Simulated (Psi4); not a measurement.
# CH6N2 (methylhydrazine): wB97X/cc-pVDZ

What is the vertical singlet–triplet gap of CH6N2 (methylhydrazine) at wB97X/cc-pVDZ? 

The calculation is run with Psi4 1.11.

**1. The molecule**

CH6N2: 9 atoms, total charge 0, spin state singlet. As SMILES, `CNN`. The shape is that of a PBE0-D4/def2-TZVP optimisation. This is one conformer, not always the lowest.

Bond lengths: C1–N2 1.445 Å, N2–N3 1.412 Å, C1–H4 1.102 Å, C1–H5 1.093 Å, C1–H6 1.091 Å, N2–H7 1.015 Å, N3–H8 1.017 Å, N3–H9 1.011 Å. Some angles: C1–N2–N3 110.6°, C1–N2–H7 109.7°, N3–N2–H7 111.5°, N2–C1–H4 114.0°, N2–C1–H5 108.8°, N2–C1–H6 109.0°, N2–N3–H8 112.5°, N2–N3–H9 108.7°, H4–C1–H5 108.3°, H4–C1–H6 107.9°.

**2. Energy and gradient at wB97X/cc-pVDZ**

File ch6n2.xyz:

```xyz
9
CH6N2
C     -0.632300     0.772800    -0.416900
N      0.617000     0.174400    -0.007000
N      0.386900    -0.878100     0.905200
H     -1.339400     0.063700    -0.877000
H     -0.423200     1.566400    -1.138500
H     -1.118900     1.213000     0.454700
H      1.126500    -0.146800    -0.824300
H      0.164900    -1.755100     0.439600
H      1.218500    -1.010300     1.464200
```

File job.py:

```python
import psi4

psi4.set_memory('1600 MB')
psi4.set_num_threads(1)
psi4.set_output_file('psi4.out', False)

with open('ch6n2.xyz') as f:
    atoms = ''.join(f.readlines()[2:])
geom = psi4.geometry('0 1\n' + atoms + 'symmetry c1\nno_reorient\nno_com')

options = {'basis': 'cc-pVDZ', 'puream': True, 'e_convergence': 1e-09, 'd_convergence': 1e-08, 'scf_type': 'pk', 'dft_radial_points': 99, 'dft_spherical_points': 590}
psi4.set_options(options)

e_tot, wfn = psi4.gradient("WB97X", molecule=geom, return_wfn=True)
psi4.oeprop(wfn, "WIBERG_LOWDIN_INDICES", "DIPOLE", "MULLIKEN_CHARGES")
print('gradient / Eh bohr^-1')
print(e_tot.np.round(6))
print(f'energy = {wfn.energy():.10f} Eh')
for k, v in sorted(psi4.core.scalar_variables().items()):
    print(f'{k:45s} {v:18.10f}')
```

The run is started by

```sh
$ python job.py
```

psi4.out, cut to the lines that bear on the results:

```text
[...]
  Running in c1 symmetry.
[...]
  Nuclear repulsion =   84.563479744097521
[...]
  Multiplicity = 1
[...]
  Nalpha       = 13
  Nbeta        = 13
[...]
    Number of basis functions: 72
[...]
   @RKS iter   1:  -150.98654421909643   -4.02781e-01   7.53626e-03 DIIS/ADIIS
[...]
   @RKS iter  12:  -151.13803718763484   -1.50635e-12   3.54721e-09 DIIS
[...]
    Orbital Energies [Eh]
    ---------------------
    Doubly Occupied:
       1A    -14.405217     2A    -14.401050     3A    -10.274895
       4A     -1.084199     5A     -0.900380     6A     -0.758507
       7A     -0.620387     8A     -0.597155     9A     -0.541955
      10A     -0.496065    11A     -0.474187    12A     -0.348699
      13A     -0.321386
[...]
  @RKS Final Energy:  -151.13803718763484
   => Energetics <=
    Nuclear Repulsion Energy =             84.5634797440975206
    One-Electron Energy =                -371.1776498008676413
    Two-Electron Energy =                 150.2877746839837414
    DFT Exchange-Correlation Energy =     -14.8116418148484410
    Empirical Dispersion Energy =           0.0000000000000000
    VV10 Nonlocal Energy =                  0.0000000000000000
    Total Energy =                       -151.1380371876348363
[...]
  -Total Gradient:
     Atom            X                  Y                   Z
    ------   -----------------  -----------------  -----------------
       1       -0.002812140372     0.002165775304     0.000121378275
       2       -0.002212186960    -0.000954936801    -0.005896373895
       3        0.006339517273    -0.006621983117    -0.001176538187
       4        0.003843964577     0.003392210182     0.002333144644
       5       -0.000728002772    -0.004222012960     0.003760533198
       6        0.002819140544    -0.002285174700    -0.004699852595
       7       -0.001838662783     0.002061026142     0.004724012711
       8       -0.000553749940     0.004696981565     0.002723822328
       9       -0.004848134335     0.001781249591    -0.001890819477
[...]
 Multipole Moments:
 ------------------------------------------------------------------------------------
     Multipole            Electronic (a.u.)      Nuclear  (a.u.)        Total (a.u.)
 ------------------------------------------------------------------------------------
 L = 1.  Multiply by 2.5417464519 to convert [e a0] to [Debye]
 Dipole X            :         -5.1719357            5.4082072            0.2362715
 Dipole Y            :          0.1771835           -0.6768999           -0.4997164
 Dipole Z            :         -6.7321549            6.2449779           -0.4871770
 Magnitude           :                                                    0.7368053
[...]
  Mulliken Charges: (a.u.)
   Center  Symbol    Alpha    Beta     Spin     Total
       1     C     2.97426  2.97426  0.00000  0.05148
       2     N     3.60851  3.60851  0.00000 -0.21702
       3     N     3.57025  3.57025  0.00000 -0.14051
       4     H     0.50136  0.50136  0.00000 -0.00272
       5     H     0.48874  0.48874  0.00000  0.02251
       6     H     0.48046  0.48046  0.00000  0.03908
       7     H     0.46076  0.46076  0.00000  0.07847
       8     H     0.46200  0.46200  0.00000  0.07599
       9     H     0.45364  0.45364  0.00000  0.09271
   Total alpha = 13.00000, Total beta = 13.00000, Total charge =  0.00000
[...]
```

The script printed:

```text
gradient / Eh bohr^-1
[[-0.002812  0.002166  0.000121]
 [-0.002212 -0.000955 -0.005896]
 [ 0.00634  -0.006622 -0.001177]
 [ 0.003844  0.003392  0.002333]
 [-0.000728 -0.004222  0.003761]
 [ 0.002819 -0.002285 -0.0047  ]
 [-0.001839  0.002061  0.004724]
 [-0.000554  0.004697  0.002724]
 [-0.004848  0.001781 -0.001891]]
energy = -151.1380371876 Eh
CURRENT ENERGY                                   -151.1380371876
CURRENT REFERENCE ENERGY                         -151.1380371876
DD SOLVATION ENERGY                                 0.0000000000
DFT FUNCTIONAL TOTAL ENERGY                      -151.1380371876
DFT TOTAL ENERGY                                 -151.1380371876
DFT VV10 ENERGY                                     0.0000000000
DFT XC ENERGY                                     -14.8116418148
GRID ELECTRONS ALPHA                               13.0000003516
GRID ELECTRONS BETA                                13.0000003516
GRID ELECTRONS TOTAL                               26.0000007032
NUCLEAR REPULSION ENERGY                           84.5634797441
ONE-ELECTRON ENERGY                              -371.1776498009
PCM POLARIZATION ENERGY                             0.0000000000
PE ENERGY                                           0.0000000000
SCF ITERATION ENERGY                             -151.1380371876
SCF ITERATIONS                                     12.0000000000
SCF TOTAL ENERGY                                 -151.1380371876
TWO-ELECTRON ENERGY                               150.2877746840
XC GRID RADIAL POINTS                              99.0000000000
XC GRID SPHERICAL POINTS                          590.0000000000
XC GRID TOTAL POINTS                           497560.0000000000
```

Run time: 20 s. Hardware: 1 thread of Intel Xeon 6975P-C (Granite Rapids), shared host; peak memory 0.83 GiB.

**3. The triplet**

File job.json:

```json
{
  "schema_name": "qcschema_input",
  "schema_version": 1,
  "molecule": {
    "schema_name": "qcschema_molecule",
    "schema_version": 2,
    "symbols": ["C", "N", "N", "H", "H", "H", "H", "H", "H"],
    "geometry": [-1.19487383, 1.46038035, -0.78782682, 1.16596102, 0.32956824, -0.01322808, 0.73113504, -1.65936851, 1.71058009, -2.53109917, 0.12037555, -1.65728981, -0.7997321, 2.960067, -2.15145319, -2.11441456, 2.29223779, 0.85925847, 2.12877648, -0.2774118, -1.55770124, 0.31161584, -3.31665832, 0.8307236, 2.30263128, -1.9091903, 2.76693699],
    "molecular_charge": 0,
    "molecular_multiplicity": 3,
    "fix_symmetry": "c1"
  },
  "driver": "gradient",
  "model": {
    "method": "wb97x",
    "basis": "cc-pVDZ"
  },
  "keywords": {
    "reference": "uks",
    "puream": true,
    "e_convergence": 1e-09,
    "d_convergence": 1e-08,
    "scf_type": "pk",
    "dft_radial_points": 99,
    "dft_spherical_points": 590,
    "maxiter": 200,
    "scf_properties": ["QUADRUPOLE", "MULLIKEN_CHARGES", "LOWDIN_CHARGES"]
  }
}
```

The run is started by

```sh
$ psi4 --qcschema job.json -n 1 --memory 1600MB
```

stdout, cut to the lines that bear on the results:

```text
[...]
  Running in c1 symmetry.
[...]
  Nuclear repulsion =   84.563479771098315
[...]
  Multiplicity = 3
[...]
  Nalpha       = 14
  Nbeta        = 12
[...]
    Number of basis functions: 72
[...]
   @UKS iter   1:  -150.75591752803081   -1.72154e-01   6.54710e-03 ADIIS/DIIS
[...]
   @UKS iter  22:  -150.88921939441016   -1.53477e-11   9.85909e-09 DIIS
[...]
   @S^2 Observed:                2.004856946E+00
[...]
  @UKS Final Energy:  -150.88921939441016
   => Energetics <=
    Nuclear Repulsion Energy =             84.5634797710983150
    One-Electron Energy =                -369.3652285083649645
    Two-Electron Energy =                 148.6258353229972897
    DFT Exchange-Correlation Energy =     -14.7133059801408237
    Empirical Dispersion Energy =           0.0000000000000000
    VV10 Nonlocal Energy =                  0.0000000000000000
    Total Energy =                       -150.8892193944101621
[...]
  Mulliken Charges: (a.u.)
   Center  Symbol    Alpha    Beta     Spin     Total
       1     C     2.96651  2.98513 -0.01862  0.04836
       2     N     3.75671  2.98774  0.76897  0.25555
       3     N     3.54472  3.50455  0.04017 -0.04927
       4     H     0.53450  0.41480  0.11970  0.05070
       5     H     0.50860  0.46261  0.04599  0.02879
       6     H     0.48049  0.45398  0.02651  0.06553
       7     H     1.10373  0.36594  0.73779 -0.46967
       8     H     0.61644  0.38928  0.22716 -0.00571
       9     H     0.48830  0.43597  0.05233  0.07573
   Total alpha = 14.00000, Total beta = 12.00000, Total charge =  0.00000
[...]
  -Total Gradient:
     Atom            X                  Y                   Z
    ------   -----------------  -----------------  -----------------
       1       -0.004122075771    -0.025847887153    -0.015395495334
       2        0.103696734145     0.035301372439    -0.066018881424
       3        0.000149813353    -0.060756041297    -0.027676544785
       4       -0.008219977340     0.012251011183     0.000775901091
       5       -0.006130863257    -0.002096466081     0.008827318383
       6        0.003148490497     0.001071767436    -0.005836721955
       7       -0.073228576875     0.023086563590     0.071440551321
       8        0.004210937382     0.012438483648     0.029799102129
       9       -0.019494837596     0.004561748542     0.004081428591
[...]
```

It took 39 s on 1 thread of Intel Xeon 6975P-C (Granite Rapids), shared host; peak memory 0.83 GiB.

**4. Summary of results**

Level: wB97X/cc-pVDZ.

```
                                        quantity          value
                           singlet: total energy  -151.13804 Eh
                          singlet: dipole moment         1.87 D
                            singlet: HOMO energy       -8.75 eV
                            singlet: LUMO energy        4.10 eV
                          singlet: HOMO–LUMO gap       12.85 eV
               singlet: largest force on an atom     0.475 eV/Å
                           triplet: total energy  -150.88922 Eh
                          triplet: dipole moment         2.43 D
     triplet: HOMO energy (highest over α and β)       -2.25 eV
                                   triplet: ⟨S²⟩          2.005
               triplet: largest force on an atom     6.577 eV/Å
vertical energy of the triplet above the singlet       6.771 eV
```

**Reading.** At this shape the triplet lies 6.77 eV (653 kJ/mol) above the singlet. The largest force (singlet) is 0.48 eV/Å: the shape isn't a stationary point for this species at this level. Mulliken charges (triplet) run from -0.47 on H7 to +0.26 on N2; they depend strongly on the basis.
